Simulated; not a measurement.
in.yaml

```yaml
crystal:
  periodic: [false, false, false]
  atoms:
    - {symbol: Al, position_ang: [0.000000, 0.020327, 1.303373]}
    - {symbol: P, position_ang: [0.000000, -0.088160, -1.085846]}
    - {symbol: H, position_ang: [0.000000, 2.164981, -1.522173]}
basis:
  gaussian: {orbitals: cc-pVDZ}
magnetization: {spin_polarized: false, initial_magnetization: 3}
hamiltonian: {pseudopotentials: {relativity: scalar}}
correlation: {method: ccsdt_q, electrons: outside_noble_gas}
output: {forces: true}
```

```sh
$ dft run in.yaml --threads 1 --pin off --events-out ev --progress --plain --max-ram 2393MiB
```

Output:

```
766 factors; integrals over basis functions are off by at most 1.7e-7 eV
mean field evaluation 1: about -15895.7930 eV, gradient 7.8e0 eV
mean field evaluation 2: about -15895.8288 eV, gradient 7.8e0 eV
mean field evaluation 4: about -15896.7912 eV, gradient 2.3e0 eV
mean field evaluation 8: about -15897.0914 eV, gradient 6.4e-1 eV
mean field evaluation 16: about -15897.1371 eV, gradient 2.7e-1 eV
mean field evaluation 32: about -15896.2155 eV, gradient 6.9e0 eV
mean field evaluation 64: about -15897.2318 eV, gradient 2.2e-1 eV
mean field evaluation 96: about -15897.2802 eV, gradient 1.7e-1 eV
mean field evaluation 128: about -15896.6015 eV, gradient 1.2e-2 eV
mean field evaluation 160: about -15890.9080 eV, gradient 1.5e1 eV
...
cycle  23  -5.78966225 eV  change    2.2e-5 eV  update   2.2e-5
cycle  24  -5.78966532 eV  change   -3.1e-6 eV  update   1.6e-5
cycle  25  -5.78967495 eV  change   -9.6e-6 eV  update   1.0e-5
cycle  26  -5.78968712 eV  change   -1.2e-5 eV  update   6.1e-6
cycle  27  -5.78968707 eV  change    5.3e-8 eV  update   3.2e-6
cycle  28  -5.78968598 eV  change    1.1e-6 eV  update   2.1e-6
cycle  29  -5.78968542 eV  change    5.7e-7 eV  update   1.5e-6
cycle  30  -5.78968614 eV  change   -7.2e-7 eV  update   9.7e-7
cycle  31  -5.78968695 eV  change   -8.2e-7 eV  update   5.7e-7
cycle  32  -5.78968713 eV  change   -1.8e-7 eV  update   3.1e-7
perturbative correction -0.03784465 eV, -0.0013907653 hartree
the calculation of the forces begins
Total energy: -15902.18922252 eV, -584.3946750368 hartree
Relativity: scalar
Atom 0 at     0.000000     0.020327     1.303373 Å, force    -0.000000    -0.149279    -0.613467 eV/Å
Atom 1 at     0.000000    -0.088160    -1.085846 Å, force     0.000000     0.647212     0.645797 eV/Å
Atom 2 at     0.000000     2.164981    -1.522173 Å, force     0.000000    -0.497933    -0.032331 eV/Å
Dipole moment:     0.000000    -0.234373     0.460267 e Å
```

Forces (eV/Å):
```
Al   0.000 -0.149 -0.613
P    0.000  0.647  0.646
H    0.000 -0.498 -0.032
```

Ran on 1 thread of Arm Neoverse V2, shared host: 90 s wall, 0.76 GiB peak host memory.
